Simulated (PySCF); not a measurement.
tetrafluoromethane (CF₄), SMILES FC(F)(F)F. Heavy atoms are numbered as in [F:1][C:2]([F:3])([F:4])[F:5].

Geometry optimised at B3LYP-D3(BJ)/def2-SVP.

Level of theory: PySCF with PBE/def2-TZVPD.

Mulliken values depend strongly on the basis, most of all with diffuse functions as here. ESP charges are fitted to the potential on shells at 1.4 to 2.0 van der Waals radii. Atomic charges (e), one atom of each kind:

| atom | IAO | meta-Löwdin | Mulliken | ESP fit |
|---|---|---|---|---|
| F1 | -0.25 | -0.24 | -0.17 | -0.14 |
| C2 | 1.00 | 0.95 | 0.69 | 0.54 |
